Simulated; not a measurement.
Debugging a relaxed scan of one distance of CH3LiS, SMILES [Li][S]C (the DFT code, driven from Python).

`relaxed_scan.py`:
```python
"""Relaxed scan of one distance in CH3LiS."""

import dft as az
import numpy as np

GEOMETRY = """
Li   -0.26960   -2.17950    1.09160
S    -1.23370   -0.63870   -0.40680
C     0.12980    0.51000   -0.21840
H     1.17740    0.01280   -0.50730
H     0.00540    1.39390   -0.86150
H     0.23280    0.83750    0.85610
"""


def main() -> None:
    system = az.Crystal.molecule()
    for line in GEOMETRY.strip().splitlines():
        symbol, *xyz = line.split()
        system = system.atom(symbol, [float(v) for v in xyz])

    calculation = system.calculation()
    calculation = calculation.basis(gaussian="def2-SVP")
    calculation = calculation.functional("B3LYP", dispersion="d4")
    symbols = [site.symbol for site in system.cartesian_sites]
    pairs = [(0, 1), (1, 2), (2, 3), (2, 4), (2, 5)]
    print("held (A)   E (eV)        ", "  ".join(f"{symbols[i]}{i}-{symbols[j]}{j}" for i, j in pairs))
    for length in [1.01, 1.1, 1.19, 1.32, 1.49]:
        rep = calculation.relax(constraints=[az.DistanceConstraint((2, 4), at=length)], force_tolerance=0.02, max_steps=60).run().report
        xyz = np.array(rep["positions_ang"])
        print(f"{length:6.2f} {rep['etot']:14.5f}  ", "  ".join(f"{np.linalg.norm(xyz[i] - xyz[j]):.3f}" for i, j in pairs))


if __name__ == "__main__":
    main()
```

```console
$ python relaxed_scan.py
held (A)   E (eV)         Li0-S1  S1-C2  C2-H3  C2-H4  C2-H5
DeckWarning: relax.constraints: the input's atoms, or those drawn, lie off the distances that are held; a relaxation that starts there is brought onto them ahead of its first SCF, by positions alone, an atom by 4.51e-2 Å at the most. With the symmetry detection on, the symmetry is detected on the input's atoms as so brought (as typed, where only the drawn atoms reach the distances), and notices that speak of the structure as typed mean those atoms
Traceback (most recent call last):
  File "relaxed_scan.py", line 35, in <module>
    main()
    ~~~~^^
  File "relaxed_scan.py", line 31, in main
    print(f"{length:6.2f} {rep['etot']:14.5f}  ", "  ".join(f"{np.linalg.norm(xyz[i] - xyz[j]):.3f}" for i, j in pairs))
                           ~~~^^^^^^^^
KeyError: 'etot'
```
(Warnings from the package without file and line.)

Find the fault and give the corrected script.

The fault: the report has no such key (the free energy stands under free_energy_ev). The correction:

```diff
--- before
+++ after
@@ -30,3 +30,3 @@
         xyz = np.array(rep["positions_ang"])
-        print(f"{length:6.2f} {rep['etot']:14.5f}  ", "  ".join(f"{np.linalg.norm(xyz[i] - xyz[j]):.3f}" for i, j in pairs))
+        print(f"{length:6.2f} {rep['free_energy_ev']:14.5f}  ", "  ".join(f"{np.linalg.norm(xyz[i] - xyz[j]):.3f}" for i, j in pairs))
```

After the fix:

```console
$ python relaxed_scan.py
held (A)   E (eV)         Li0-S1  S1-C2  C2-H3  C2-H4  C2-H5
DeckWarning: relax.constraints: the input's atoms, or those drawn, lie off the distances that are held; a relaxation that starts there is brought onto them ahead of its first SCF, by positions alone, an atom by 4.51e-2 Å at the most. With the symmetry detection on, the symmetry is detected on the input's atoms as so brought (as typed, where only the drawn atoms reach the distances), and notices that speak of the structure as typed mean those atoms
  1.01   -12122.95352   2.134  1.848  1.102  1.010  1.102
  1.10   -12123.11460   2.136  1.844  1.102  1.100  1.102
  1.19   -12123.00651   2.136  1.839  1.101  1.190  1.101
  1.32   -12122.60258   2.138  1.829  1.101  1.320  1.101
  1.49   -12121.92802   2.142  1.813  1.099  1.490  1.099
```
(Warnings from the package without file and line, repeats left out.)

What to keep in mind:
- Total energies depend on the basis set; only differences at equal settings carry meaning.
- The energies are electronic: no zero-point or thermal terms, and the basis set is short of its limit.
- b3lyp holds the VWN-RPA fit, as in Gaussian; the form of ORCA and Turbomole is b3lyp5.
- The whole script took 59 s on 1 thread of Arm Neoverse V1, on a shared host, peak memory 0.21 GiB.
